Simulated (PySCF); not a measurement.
Gas-phase reaction: 4 B(CH3)3 + C4H8 (1-butene) = 4 BH + 4 C4H10 (n-butane)

Energies from PySCF, thermal terms from the rigid-rotor harmonic-oscillator model, ideal gas at 1 bar. S°(298 K) at PBE0/def2-TZVP differs from the NASA 1993 table for C4H8 (1-butene) (-15 J/mol/K), C4H10 (n-butane) (-9 J/mol/K); whether the harmonic model or the table's entry is off was not settled. † marks an energy on the PBE0/def2-TZVP geometry and frequencies; other levels use their own. All species are closed-shell singlets. Methyl groups turn as free rotors in B(CH3)3. The harmonic model lacks anharmonicity and excited electronic states, which grow with temperature; levels with a mode under 35 cm⁻¹ are left out. Internal rotation in C4H8 (1-butene), C4H10 (n-butane) is treated as a harmonic vibration of one conformer, which makes the entropy rough.

ΔH° and ΔS° at 298 K: BLYP/def2-TZVP† 1781 kJ, 326 J/K; HF/def2-TZVP† 1586 kJ, 326 J/K; M06-2X/def2-TZVP† 1784 kJ, 326 J/K; PBE/def2-SVP 1888 kJ, 323 J/K; r2SCAN/def2-TZVP† 1924 kJ, 326 J/K.

### Question
With the heat capacities included, give log10 K (1 bar) at 800, 1400, 1600, 1800, 2500 K from BLYP/def2-TZVP†, HF/def2-TZVP†, M06-2X/def2-TZVP†, PBE/def2-SVP, r2SCAN/def2-TZVP†.

### Answer
```json
[
 {"T (K)": "800", "BLYP/def2-TZVP†": "-99.0", "HF/def2-TZVP†": "-86.2", "M06-2X/def2-TZVP†": "-99.1", "PBE/def2-SVP": "-106.1", "r2SCAN/def2-TZVP†": "-108.3"},
 {"T (K)": "1400", "BLYP/def2-TZVP†": "-48.8", "HF/def2-TZVP†": "-41.5", "M06-2X/def2-TZVP†": "-48.9", "PBE/def2-SVP": "-53.0", "r2SCAN/def2-TZVP†": "-54.1"},
 {"T (K)": "1600", "BLYP/def2-TZVP†": "-40.4", "HF/def2-TZVP†": "-34.0", "M06-2X/def2-TZVP†": "-40.5", "PBE/def2-SVP": "-44.1", "r2SCAN/def2-TZVP†": "-45.0"},
 {"T (K)": "1800", "BLYP/def2-TZVP†": "-33.8", "HF/def2-TZVP†": "-28.1", "M06-2X/def2-TZVP†": "-33.9", "PBE/def2-SVP": "-37.2", "r2SCAN/def2-TZVP†": "-38.0"},
 {"T (K)": "2500", "BLYP/def2-TZVP†": "-19.1", "HF/def2-TZVP†": "-15.0", "M06-2X/def2-TZVP†": "-19.1", "PBE/def2-SVP": "-21.6", "r2SCAN/def2-TZVP†": "-22.1"}
]
```
